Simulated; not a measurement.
Isolated molecules relaxed with PBE0-D4/def2-TZVP; ΔE leaves out vibrations. CCSD(T)/CBS adds triple-zeta CCSD(T) − MP2 to the extrapolated MP2 energy (def2 sets, frozen cores). This one scheme is used for every species. One conformer a species, not always the lowest.

Consider the substitution at a C–O bond: `C#COC` + `OCF` → `C#COCF` + CH₃OH.

| level | ΔE (kcal/mol) |
| --- | --- |
| CCSD/def2-SVP | 7.2 |
| HF/def2-QZVPP | 6.4 |

Q: What does CCSD(T)/CBS give? (Estimate.)

A: Computed: +6.6 kcal/mol. The listed levels differ from it by 0.6, -0.2 kcal/mol.

Largest T1 diagnostic among the species: 0.013.

Leaving LDA and LC-ωPBE aside and taking each functional with its dispersion term where it has one, the values, not all of them listed here, spread over 0.5 kcal/mol, from B97M-V to BLYP-D4.

CCSD(T)/CBS has its own doubt, a few kJ/mol and more with outer-core shells, so smaller differences from it don't rank the levels.

Wall times of runs on species here: CCSD(T)/def2-QZVPP single point (2 runs), 71 to 87 s each. They ran on 2 threads (processor not recorded), plus one NVIDIA H100 GPU for one of the runs. Some shared GPUs; development build.
